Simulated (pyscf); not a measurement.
A first-order saddle from PySCF, ωB97X-D3(BJ)/def2-SVP:

```xyz
7

O     -1.7402     0.3561    -0.1369
Sn     0.2999     0.9416     0.4514
O      1.1545    -0.3579    -0.7941
H     -1.3466    -0.3621     0.8702
H      0.7112    -1.1996    -0.9515
H     -1.7911    -0.1630    -0.9516
H     -0.7080    -0.5919     1.5983
```
Charge 0, spin multiplicity 1.

Surface: singlet, charge 0. Lowest wavenumbers (cm⁻¹): 1329i, 160, 287, 328, 465.

Q: What reaction is this the transition state of?

A: HO–Sn:–OH [singlet] + hydrogen (H₂) ⇌ water (H₂O) + HO–SnH: [singlet], a four-centre exchange read from left to right: O–Sn, H–H broken and H–O, H–Sn formed. At ωB97M-D3(BJ)/def2-TZVP it lies +25.0 kcal/mol from the left side and +8.0 kcal/mol from the right (each side as separated species at their lowest minima found). On the product side the descent ends in an adduct with a O–Sn contact, 14.6 kcal/mol under the separated species and 20.8 kcal/mol under the saddle at ωB97X-D3(BJ)/def2-TZVP. What is counted as broken (O–Sn) persists as a longer contact in the product adduct; parting that adduct is a step of its own. At the saddle there is also a short H–Sn contact that neither side keeps. This is the saddle that the search found; another between the same sides may lie lower. Elements past Kr carry the def2 core potentials, without spin-orbit coupling.
